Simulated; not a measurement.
Input for the program: U-wB97X-V/cc-pV(T+d)Z on CH6Si (SMILES C[SiH3]), a point of a bond scan (R = 2.064 Å). Files ending in .json are basis or fitting sets from the Basis Set Exchange.

Input:
```yaml
crystal:
  periodic: [false, false, false]
  atoms:
    - {symbol: C, position_ang: [-1.23648686, -0.11630014, 0.01880170]}
    - {symbol: Si, position_ang: [0.81795661, 0.07693447, -0.01243764]}
    - {symbol: H, position_ang: [-1.68363263, 0.59555750, 0.71505463]}
    - {symbol: H, position_ang: [-1.52801724, -1.12125862, 0.32947400]}
    - {symbol: H, position_ang: [-1.65959714, 0.06752666, -0.97045772]}
    - {symbol: H, position_ang: [1.20761760, 1.44435149, -0.43526021]}
    - {symbol: H, position_ang: [1.41946386, -0.89282790, -0.96016856]}
    - {symbol: H, position_ang: [1.38674326, -0.17399564, 1.33439560]}
basis:
  gaussian:
    orbitals: cc-pV_T+d_Z.json
hamiltonian:
  xc: {name: wB97X-V}
magnetization: {spin_polarized: true, initial_magnetization: 0}
```

Problem. What total energy does the run end on?

Solution. -331.1663 hartree.

Problem. How many basis functions does it have, and what does it roughly cost on one machine?

Solution. 153 functions; very roughly 6 core-seconds.
